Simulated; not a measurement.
Highest harmonic wavenumber: PBE against CCSD(T) for 7 period-3 main-group species (cm⁻¹; each level at its own relaxed geometries; where no basis is named, def2-TZVP; correlated levels with the program's default frozen cores; DFT functionals carry a dispersion term only where D3 is named; B3LYP without a tag has the VWN-RPA local term).

| species | quantity | PBE | B3LYP/6-31G* | CCSD(T) | PBE − CCSD(T) |
|---|---|---|---|---|---|
| CCl2, singlet | highest mode | 720 | 714 | 767 | -47 |
| BCl, singlet | highest mode | 815 | 813 | 846 | -31 |
| [SOF]+, singlet | highest mode | 1359 | 1380 | 1388 | -29 |
| SiCl2, singlet | highest mode | 496 | 498 | 522 | -26 |
| AlCl, singlet | highest mode | 457 | 457 | 481 | -24 |
| chlorine, singlet | highest mode | 536 | 517 | 542 | -5 |
| diphosphorus, singlet | highest mode | 782 | 797 | 774 | +9 |

Over these rows PBE lies above CCSD(T) in 1 and below it in 6. Mean signed difference -22.1 cm⁻¹ (median -26.0), mean absolute 24.5 cm⁻¹. Range: -47 (CCl2, singlet) to +9 (diphosphorus, singlet); nearest: chlorine, singlet. Mean absolute difference of the other levels: B3LYP/6-31G* 27.3. Closest to frozen-core CCSD(T)/def2-TZVP on these rows: PBE, B3LYP/6-31G* (levels within 20 % of the best count alike).

Modes are matched by rank, not by symmetry. CCSD(T) is a level with limits of its own, so these are differences from it and not errors. How the rows were picked: each rests on the lowest structure that CCSD(T) found for a species, here main-group singlets alone with hydrogen on one element at most, and only if it has the bonds drawn (isomer and cluster sets apart). 7 such values of this class stand on points that pass the checks (modes over 15 cm⁻¹, clear bonding, no singlet with degenerate open orbitals and, where defined, T1 under 0.022 for singlets or 0.03 for open shells and <S²> within 0.1 of the pure value); d metals and atoms beyond krypton are not taken. For 7 of them PBE reaches like points (same bonds, angles within 12°, torsions within 30°, angle sums at three-coordinate atoms within 8°) that pass too. All of them are shown. Differences are taken before rounding.

diphosphorus, singlet, [SOF]+, singlet, SiCl2, singlet, BCl, singlet, CCl2, singlet: The log notes that the restricted HF determinant, a minimum among restricted ones, is lowered by spin polarisation, as is common in HF with low-lying triplets, stretched bonds or diradicals.
[SOF]+, singlet: The multiplicity was held at 1; other spin states were not compared, and one may lie lower.
